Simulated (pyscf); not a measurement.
# Routes from H₃C–SnH₃ + H₂

The steps listed break two or three bonds and form two. Each was searched with GFN2-xTB (tblite) first. Optimised with ωB97X-D3(BJ)/def2-SVP in PySCF. Energies: ωB97M-D3(BJ)/def2-TZVP, kcal/mol, from the separated reactants, singlet surface; ΔG‡ with ideal gas, 1 atm, RRHO with modes under 100 cm⁻¹ raised to 100, one conformer, R ln 2 for chiral ones without a mode under 150 cm⁻¹.

| products | type | ΔE‡ | ΔE | ΔG‡ 298 K | ΔG‡ 900 K | ν‡ (cm⁻¹) |
|---|---|---|---|---|---|---|
| H₃C–SnH: [singlet] + H₂ + H₂ | multi-bond step | 63.9 | +22.2 | 69.6 | 83.9 | 1916i |
| CH₄ + SnH₄ | four-centre exchange | 79.0 | -11.8 | 87.1 | 103.7 | 1356i |

Plain bond fissions and candidates not yet searched are not listed, and one of them may be faster. Each barrier is that of the saddle found; lower ones may exist. Elements past Kr carry the def2 core potentials, without spin-orbit coupling.
